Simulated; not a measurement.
Saddle point of C$_{3}$H$_{6}$F$_{2}$, singlet (C₃H₆F₂ (CC(F)CF) → C₃H₅F (CC=CF) + HF; bonds formed: F1–H8; bonds broken: F1–C2, C5–H8), PBE0-D4/def2-TZVP structure:

```xyz
11
angstrom
F -1.2124 0.4137 1.3896
C 0.3156 -0.1827 0.3272
C -0.3923 -1.1243 -0.5622
H 0.8153 -0.5699 1.2083
C 0.5854 1.1335 -0.0634
F 1.5817 1.7961 0.5856
H 0.4865 1.4341 -1.1022
H -0.5317 1.2110 0.6133
H -1.0086 -0.5979 -1.2913
H 0.3701 -1.6947 -1.1074
H -1.0096 -1.8191 0.0023
```

Energies are electronic, without zero-point energy. Barriers and step energies count from the start structure reached by relaxing down the imaginary mode; all methods use the PBE0-D4 structures, on which another method's saddle can fall below an end. Computed with an electronic-structure code (basis: def2-TZVPP, with def2-QZVPP for the basis limit); correlated methods freeze the cores. B3LYP uses VWN-RPA correlation. Extrapolation: Hartree–Fock as exp(−7.88 √X), correlation as X^−2.97.

```tsv
method	barrier (eV)	step energy (eV)
SPW92	2.316	0.601
PBE-D4	?	0.407
BLYP-D4	2.348	0.304
r2SCAN-D4	?	0.520
B97M-V	2.720	0.537
PBE0-D4	2.734	0.537
B3LYP-D4	?	0.427
r2SCAN0-D4	2.849	0.591
BHLYP-D4	3.024	0.586
CAM-B3LYP-D4	2.780	0.558
wB97X-V	2.872	0.650
wB97M-V	2.771	0.530
B2PLYP	2.750	0.443
PBE-QIDH	2.952	0.582
RPA on PBE	2.866	0.526
HF	3.481	0.640
MP2	2.922	0.422
CCSD	3.083	0.509
CCSD(T)	2.926	0.460
```

Task: Fill in the withheld barriers. (To be estimated.)

Result: Computed: B3LYP-D4 2.647; r2SCAN-D4 2.585; PBE-D4 2.365 eV. Each is the energy of the saddle less that of the start structure, by the same method.

For comparison, the barrier by CCSD(T) at an estimated basis limit (MP2 extrapolated from triple and quadruple zeta, plus CCSD(T) − MP2 in triple zeta) is 2.864 eV.

T1 diagnostic: at most 0.019.

For scale, one of the runs: CCSD(T)/def2-TZVPP, 239 basis functions (an equivalent command: `dft run in.yaml --threads 4`). The run took 81 s on 4 CPU threads (shared host), with 5.1 GiB of host memory at its peak.
